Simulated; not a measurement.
in.yaml

```yaml
crystal:
  periodic: [false, false, false]
  atoms:
    - {symbol: Si, position_ang: [0.002123, 0.007672, 1.061033]}
    - {symbol: S, position_ang: [0.001289, -0.012794, -1.070815]}
    - {symbol: H, position_ang: [0.049341, 1.499323, 1.354401]}
    - {symbol: H, position_ang: [1.158098, -0.661202, 1.598708]}
    - {symbol: H, position_ang: [-1.307608, -0.644876, 1.547218]}
basis:
  gaussian: {orbitals: cc-pVDZ}
magnetization: {spin_polarized: true, initial_magnetization: 1}
correlation: {method: bccd_t, electrons: outside_noble_gas}
output: {forces: true}
```

```sh
$ dft run in.yaml --threads 1 --pin off --events-out ev --progress --plain --max-ram 2393MiB
```

The program prints:

```
503 factors; integrals over basis functions are off by at most 1.1e-3 eV
mean field evaluation 1: about -18725.6829 eV, gradient 9.6e0 eV
mean field evaluation 2: about -18725.6861 eV, gradient 9.6e0 eV
mean field evaluation 4: about -18726.9409 eV, gradient 1.4e0 eV
mean field evaluation 8: about -18726.9786 eV, gradient 5.1e-3 eV
mean field evaluation 16: about -18726.9373 eV, gradient 1.4e0 eV
mean field evaluation 32: about -18726.9786 eV, gradient 3.8e-3 eV
mean field evaluation 64: about -18726.7410 eV, gradient 5.4e0 eV
mean field evaluation 96: about -18724.4389 eV, gradient 6.7e-4 eV
mean field evaluation 128: about -18724.4389 eV, gradient 9.0e-4 eV
mean field -18726.97856980 eV, -688.2037688382 hartree, gradient 6.2e-6 eV, S^2 0.758616; 7 other end points of the search recorded, 0 dependent functions left out
determinant -18726.97856980 eV, -688.2037688382 hartree, with singles and doubles -18733.75085999 eV, -688.4526459121 hartree
determinant -18726.90763076 eV, -688.2011618765 hartree, with singles and doubles -18733.67405475 eV, -688.4498233719 hartree
determinant -18724.43889658 eV, -688.1104375688 hartree, with singles and doubles -18731.29810405 eV, -688.3625087938 hartree
determinant -18726.97856980 eV, -688.2037688382 hartree, with singles and doubles -18733.75114209 eV, -688.4526562792 hartree
determinant -18726.90763076 eV, -688.2011618765 hartree, with singles and doubles -18733.67430314 eV, -688.4498324999 hartree
10 core orbitals not correlated: weight in the atoms' cores, before any rotation towards them, 1.000 or more for the frozen orbitals, at most 0.000 for the correlated occupied ones
reference -18726.97856980 eV, -688.2037688382 hartree; 7, 6 occupied and 34, 35 virtual orbitals, 503 factors
second order -5.66297847 eV of doubles, -0.00000000 eV of singles
cycle   1  -6.76683104 eV  change    5.7e-3 eV  update   3.3e-3
cycle   2  -6.76626426 eV  change    5.7e-4 eV  update   6.0e-4
cycle   3  -6.76609878 eV  change    1.7e-4 eV  update   3.1e-4
cycle   4  -6.76611784 eV  change   -1.9e-5 eV  update   1.4e-4
cycle   5  -6.76616143 eV  change   -4.4e-5 eV  update   6.6e-5
cycle   6  -6.76615356 eV  change    7.9e-6 eV  update   2.2e-5
cycle   7  -6.76614964 eV  change    3.9e-6 eV  update   1.0e-5
cycle   8  -6.76615006 eV  change   -4.2e-7 eV  update   7.2e-6
cycle   9  -6.76615002 eV  change    3.8e-8 eV  update   6.4e-6
cycle  10  -6.76614978 eV  change    2.4e-7 eV  update   6.2e-6
cycle  11  -6.76614996 eV  change   -1.8e-7 eV  update   6.0e-6
cycle  12  -6.76614990 eV  change    6.2e-8 eV  update   5.8e-6
cycle  13  -6.76615033 eV  change   -4.3e-7 eV  update   5.5e-6
cycle  14  -6.76614924 eV  change    1.1e-6 eV  update   5.1e-6
cycle  15  -6.76614912 eV  change    1.2e-7 eV  update   3.7e-6
cycle  16  -6.76614958 eV  change   -4.6e-7 eV  update   1.6e-6
cycle  17  -6.76614963 eV  change   -4.5e-8 eV  update   5.7e-7
cycle  18  -6.76614956 eV  change    7.0e-8 eV  update   2.4e-7
cycle  19  -6.76614953 eV  change    2.6e-8 eV  update   9.9e-8
cycle  20  -6.76614960 eV  change   -6.4e-8 eV  update   4.5e-8
cycle  21  -6.76614959 eV  change    1.3e-9 eV  update   2.6e-8
perturbative correction -0.15912226 eV, -0.0058476353 hartree
the calculation of the forces begins
Total energy: -18733.90384166 eV, -688.4582678848 hartree
Atom 0 at     0.002123     0.007672     1.061033 Å, force    -1.467057     0.562914     0.092068 eV/Å
Atom 1 at     0.001289    -0.012794    -1.070815 Å, force     0.030875    -0.022370    -0.668256 eV/Å
Atom 2 at     0.049341     1.499323     1.354401 Å, force    -0.058752    -0.489580     0.105763 eV/Å
Atom 3 at     1.158098    -0.661202     1.598708 Å, force     0.729807    -0.453968     0.523953 eV/Å
Atom 4 at    -1.307608    -0.644876     1.547218 Å, force     0.765126     0.403003    -0.053527 eV/Å
Dipole moment:     0.019184    -0.014469     0.244555 e Å
```

Forces (eV/Å):
```
Si  -1.467  0.563  0.092
S    0.031 -0.022 -0.668
H   -0.059 -0.490  0.106
H    0.730 -0.454  0.524
H    0.765  0.403 -0.054
```

Ran on 1 thread of Intel Xeon Platinum 8488C, shared host: 16 s wall, 0.24 GiB peak host memory.
